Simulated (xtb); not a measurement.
# H2SO2 (SMILES O=[SH2]=O): levels of theory compared

Aim: a comparison of 3 runs (GFN-FF, GFN0-xTB, GFN1-xTB) of H2SO2. 

Program for the calculation: xtb 6.7.1.

2 further runs of the same task are left out: 2 that didn't finish.

## 1. The system as given

H2SO2 has 5 atoms, charge 0, and is taken as a singlet. As SMILES, `O=[SH2]=O`. The coordinates come from a GFN2-xTB relaxation.

Bond lengths: O1–S2 1.425 Å, S2–O3 1.425 Å, S2–H4 1.399 Å, S2–H5 1.399 Å. Angles: O1–S2–O3 121.4°, O1–S2–H4 107.9°, O1–S2–H5 107.9°, O3–S2–H4 107.9°, O3–S2–H5 107.9°, H4–S2–H5 102.1°.

## 2. Energy and forces at GFN-FF (run 1)

Input file .CHRG:

```
0
```

Input file .UHF:

```
0
```

Input file mol.coord:

```
$coord
     -1.864006952070      0.521224259694      1.971834724741  o
      0.025379021854     -0.026720727402      0.132828849300  s
      2.398875034384     -1.089011371099      0.832915686690  o
     -1.055638807738     -1.591470650376     -1.703266847909  h
      0.495391703571      2.185978489183     -1.234312412822  h
$end
```

Started as:

```sh
xtb mol.coord --gff --grad > out.txt 2> xtb.err
```

Standard output:

```text
* xtb version 6.7.1
[...]
         ::                     SUMMARY                     ::
         :::::::::::::::::::::::::::::::::::::::::::::::::::::
         :: total energy              -0.632458686508 Eh    ::
         :: gradient norm              0.078019785241 Eh/a0 ::
         ::.................................................::
         :: bond energy               -0.546822268699 Eh    ::
         :: angle energy               0.000965775296 Eh    ::
         :: torsion energy             0.000000000000 Eh    ::
         :: repulsion energy           0.052276133742 Eh    ::
         :: electrostat energy        -0.137453616339 Eh    ::
         :: dispersion energy         -0.001424710509 Eh    ::
         :: HB energy                  0.000000000000 Eh    ::
         :: XB energy                  0.000000000000 Eh    ::
         :: bonded atm energy          0.000000000000 Eh    ::
         :: external energy            0.000000000000 Eh    ::
         :: add. restraining           0.000000000000 Eh    ::
         :: total charge              -0.000000000000 e     ::
[...]
molecular dipole:
                 x           y           z       tot (Debye)
 q only:       -0.244       0.259      -1.278       3.371
           -------------------------------------------------
          | TOTAL ENERGY               -0.632458686508 Eh   |
          | GRADIENT NORM               0.078019785241 Eh/α |
           -------------------------------------------------
########################################################################
[WARNING] Runtime exception occurred
-1- gfnff_setup: Could not read topology file.
########################################################################
[...]
```

Standard error:

```text
normal termination of xtb
```

Wall time 0.013 s (1 thread of Arm Neoverse V2, shared host).

## 3. Energy and gradient at GFN0-xTB (run 2)

Input file xcontrol:

```
$chrg 0
$spin 0
$end
```

Input file mol.xyz:

```xyz
5

O     -0.98639000     0.27582000     1.04345000
S      0.01343000    -0.01414000     0.07029000
O      1.26943000    -0.57628000     0.44076000
H     -0.55862000    -0.84217000    -0.90133000
H      0.26215000     1.15677000    -0.65317000
```

Started as:

```sh
xtb mol.xyz --gfn 0 -I xcontrol --grad --parallel 1 > xtb.out
```

Standard output:

```text
* xtb version 6.7.1
[...]
          :  # basis functions                  22          :
[...]
          :  # electrons                        20          :
[...]
 Zeroth order Hamiltonian       ...        0 min,  0.000 sec ( 18.521%)
[...]
         ::                     SUMMARY                     ::
         :::::::::::::::::::::::::::::::::::::::::::::::::::::
         :: total energy             -10.846063416314 Eh    ::
         :: gradient norm              0.025277693054 Eh/a0 ::
         :: HOMO-LUMO gap              7.268216493521 eV    ::
         ::.................................................::
         :: H0 energy                -10.820865325274 Eh    ::
         :: repulsion energy           0.056680908777 Eh    ::
         :: electrostat energy        -0.081075693855 Eh    ::
         :: -> Gsolv                   0.000000000000 Eh    ::
         ::    -> Gsasa                0.000000000000 Eh    ::
         ::    -> Gshift               0.000000000000 Eh    ::
         :: dispersion energy         -0.000803305963 Eh    ::
         :: short-range corr.          0.000000000000 Eh    ::
         :: add. restraining           0.000000000000 Eh    ::
         :: total charge              -0.000000000000 e     ::
         :::::::::::::::::::::::::::::::::::::::::::::::::::::
[...]
        10        2.0000           -0.4287023             -11.6656 (HOMO)
        11                         -0.1616002              -4.3974 (LUMO)
[...]
     #   Z          covCN         q      C6AA      α(0)
     1   8          0.860    -0.436    22.333     6.341
     2  16          3.551     0.769   111.478    17.802
     3   8          0.860    -0.436    22.333     6.341
     4   1          0.916     0.051     2.304     2.374
     5   1          0.916     0.051     2.304     2.374
[...]
     #   Z sym  total        # sym  WBO       # sym  WBO       # sym  WBO
 ---------------------------------------------------------------------------
     1   8      2.025 --     2      1.751     3      0.142
     2  16      5.112 --     1      1.751     3      1.751     5      0.805
                             4      0.805
     3   8      2.025 --     2      1.751     1      0.142
     4   1      0.978 --     2      0.805
     5   1      0.978 --     2      0.805
 ---------------------------------------------------------------------------
[...]
          | TOTAL ENERGY              -10.846063416314 Eh   |
          | GRADIENT NORM               0.025277693054 Eh/α |
          | HOMO-LUMO GAP               7.268216493521 eV   |
           -------------------------------------------------
[...]
```

Standard error:

```text
normal termination of xtb
```

Wall time 0.017 s (1 thread of Arm Neoverse V2, shared host).

## 4. Energy and forces at GFN1-xTB (run 3)

Input file struc.xyz:

```xyz
5
start
O     -0.986390     0.275820     1.043450
S      0.013430    -0.014140     0.070290
O      1.269430    -0.576280     0.440760
H     -0.558620    -0.842170    -0.901330
H      0.262150     1.156770    -0.653170
```

Started as:

```sh
xtb struc.xyz --gfn 1 --json --grad | tee xtb.out
```

Standard output:

```text
* xtb version 6.7.1
[...]
          :  # basis functions                  22          :
[...]
          :  # electrons                        20          :
[...]
          :  Hamiltonian                  GFN1-xTB          :
[...]
          :  net charge                          0          :
          :  unpaired electrons                  0          :
[...]
   *** convergence criteria satisfied after 9 iterations ***
[...]
         ::                     SUMMARY                     ::
         :::::::::::::::::::::::::::::::::::::::::::::::::::::
         :: total energy             -14.054500060160 Eh    ::
         :: gradient norm              0.063392240354 Eh/a0 ::
         :: HOMO-LUMO gap              7.179815868678 eV    ::
         ::.................................................::
         :: SCC energy               -14.126195480408 Eh    ::
         :: -> electrostatic           0.071190961681 Eh    ::
         :: repulsion energy           0.072718853488 Eh    ::
         :: dispersion energy         -0.001023433240 Eh    ::
         :: halogen bond corr.         0.000000000000 Eh    ::
         :: add. restraining           0.000000000000 Eh    ::
         :: total charge               0.000000000000 e     ::
         :::::::::::::::::::::::::::::::::::::::::::::::::::::
[...]
        10        2.0000           -0.5033274             -13.6962 (HOMO)
        11                         -0.2394740              -6.5164 (LUMO)
[...]
     #   Z sym  total        # sym  WBO       # sym  WBO       # sym  WBO
 ---------------------------------------------------------------------------
     1   8      2.059 --     2      1.745     3      0.141
     2  16      4.999 --     1      1.745     3      1.745     4      0.755
                             5      0.755
     3   8      2.059 --     2      1.745     1      0.141
     4   1      0.979 --     2      0.755
     5   1      0.978 --     2      0.755
 ---------------------------------------------------------------------------
[...]
          | TOTAL ENERGY              -14.054500060160 Eh   |
          | GRADIENT NORM               0.063392240354 Eh/α |
          | HOMO-LUMO GAP               7.179815868678 eV   |
           -------------------------------------------------
[...]
```

Standard error:

```text
normal termination of xtb
```

Wall time 0.017 s (1 thread of Arm Neoverse V2, shared host).

## 5. The series

```
run     level  energy (Eh)  dipole moment (D)  dispersion energy (kJ/mol)  largest force (eV/Å)  wall time
  1    GFN-FF    -0.632459               3.37                       -3.74                 2.534    0.013 s
  2  GFN0-xTB   -10.846063               3.82                       -2.11                 0.837    0.017 s
  3  GFN1-xTB   -14.054500               4.57                       -2.69                 2.453    0.017 s
```

## 6. Results

| quantity | value |
| --- | --- |
| run 3: total energy | -14.05450 Eh |
| run 3: dipole moment | 4.57 D |
| run 3: HOMO energy | -13.70 eV |
| run 3: LUMO energy | -6.52 eV |
| run 3: HOMO–LUMO gap | 7.18 eV |
| run 3: dispersion energy | -2.69 kJ/mol |
| run 3: largest force on an atom | 2.453 eV/Å |

What this shows: The dipole moment (its size) runs from 3.37 D (GFN-FF) to 4.57 D (GFN1-xTB). Force-field and semi-empirical energies have zeros of their own, so their totals don't compare. All runs together took 0.047 s, the longest 0.017 s.
